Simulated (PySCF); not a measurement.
# N2 (nitrogen): PBE0/STO-3G

Aim: the energy change on altering one bond length of N2 (nitrogen) at PBE0/STO-3G, from 2 runs. Input form: a Python script.

Program for the calculation: PySCF 2.14.0.

15 further runs of the same task are left out: 6 that didn't finish, 9 set aside as unsound or not needed.

## (1) The system as given

N2: 2 atoms, total charge 0, spin state singlet. SMILES: `N#N`. The shape is that of a PBE0-D4/def2-TZVP optimisation.

Bond lengths: N1–N2 1.090 Å.

## (2) A single-point energy at PBE0/STO-3G

The input, job.py:

```python
# N#N
from pyscf import gto, dft

mol = gto.Mole()
mol.atom = '''
N      0.879668    -0.284026     0.453156
N     -0.879668     0.284026    -0.453156
'''
mol.unit = 'bohr'
mol.charge = 0
mol.basis = 'sto-3g'
mol.verbose = 3
mol.max_memory = 1860
mol.build()

mf = dft.RKS(mol)
mf.xc = 'pbe0'
mf.grids.level = 5
mf.conv_tol = 1e-10
mf.kernel()
if not mf.converged:
    mf = mf.newton().run(mf.mo_coeff, mf.mo_occ)

etot = mf.e_tot
print('E = %.10f Eh' % etot)
```

Launch:

```bash
$ OMP_NUM_THREADS=1 python job.py
```

What it wrote:

```text
converged SCF energy = -107.933603779062
E = -107.9336037791 Eh
```

Wall time 1 s (1 thread of Arm Neoverse V1, shared host); peak memory 0.15 GiB.

## (3) The distorted shape

The input, run.py:

```python
from pyscf import gto, dft

mol = gto.M(
    atom=[
    ('N', (0.651726, -0.210428, 0.335733)),
    ('N', (-0.465500, 0.150300, -0.239800)),
],
    basis='sto-3g',
    max_memory=1860,
    verbose=3,
)

myscf = dft.RKS(mol)
myscf.xc = 'pbe0'
myscf.conv_tol = 1e-10
myscf.grids.level = 5
myscf.kernel()
if not myscf.converged:
    myscf = myscf.newton().run(myscf.mo_coeff, myscf.mo_occ)

e_tot = myscf.e_tot
print('E(%s) = %.9f' % ('PBE0', e_tot))
```

Launch:

```bash
$ OMP_NUM_THREADS=1 python run.py
```

What it wrote:

```text
converged SCF energy = -107.921876968231
E(PBE0) = -107.921876968
```

Run time: 1 s. Hardware: 1 thread of Arm Neoverse V1, shared host; peak memory 0.15 GiB.

## (4) What came out

Level: PBE0/STO-3G.

| quantity | value |
| --- | --- |
| first shape: total energy | -107.93360 Eh |
| first shape: dipole moment | 0.00 D |
| first shape: HOMO energy | -9.80 eV |
| first shape: LUMO energy | 1.85 eV |
| first shape: HOMO–LUMO gap | 11.65 eV |
| distorted shape: total energy | -107.92188 Eh |
| distorted shape: dipole moment | 0.00 D |
| distorted shape: HOMO energy | -8.89 eV |
| distorted shape: LUMO energy | 0.25 eV |
| distorted shape: HOMO–LUMO gap | 9.15 eV |
| energy change with the N1–N2 bond stretched from 1.090 to 1.308 Å | 0.319 eV |

**Reading.** With the N1–N2 bond stretched from 1.090 to 1.308 Å the energy rises by 0.32 eV (7.4 kcal/mol). The first shape isn't relaxed at this level, so the change isn't measured from a minimum. The minimal basis adds a large error of its own.
